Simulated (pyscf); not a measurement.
HBr (SMILES Br) + HO–SiH₂–Br (SMILES O[SiH2]Br) -> Br–SiH₂–Br (SMILES Br[SiH2]Br) + H₂O (SMILES O), a four-centre exchange (singlet surface; Br–H, O–Si broken, Br–Si, H–O formed). Structures and frequencies: ωB97X-D3(BJ)/def2-SVP in PySCF. Energies in kcal/mol from the separated reactants.

Small-basis levels: PySCF, no dispersion term, spherical d functions. AM1 to PM7: differences of heats of formation from MOPAC, which are fitted to 298 K values and so differ in kind from electronic energies by zero-point and thermal terms. Cost: rough CPU time at the saddle relative to B3LYP/6-31G*+LANL2DZ, from one job on a shared machine.

| level | barrier | reaction energy | cost |
|---|---|---|---|
| HF/6-31G*+LANL2DZ | 22.7 | +1.2 | 0.1 |
| MP2/6-31G*+LANL2DZ | 19.0 | +2.8 | 0.1 |
| BP86/6-31G*+LANL2DZ | 7.1 | +1.7 | 2 |
| B3LYP/STO-3G | -2.2 | -1.5 | 1 |
| B3LYP/LANL2DZ | 5.2 | +4.5 | 0.7 |
| M06-2X/6-31G*+LANL2DZ | 6.0 | +0.7 | 2 |
| AM1 | 25.9 | -8.8 | – |
| ωB97M-D3(BJ)/def2-TZVP | 13.4 | +3.3 | – |

Against the last row the barrier runs from -15.6 (B3LYP/STO-3G) to +12.5 kcal/mol (AM1). At B3LYP/STO-3G this geometry lies under both sides, so the entry may be no barrier of that level: it is a single point on another level's saddle. ωB97M-D3(BJ)/def2-TZVP has limits of its own. On the product side the descent ends in an adduct with a O–Si contact, 8.4 kcal/mol over the separated species and 3.4 kcal/mol under the saddle at ωB97X-D3(BJ)/def2-TZVP. What is counted as broken (O–Si) persists as a longer contact in the product adduct; parting that adduct is a step of its own. This is the saddle that the search found; another between the same sides may lie lower. In the def2 sets elements up to Kr have no core potential.
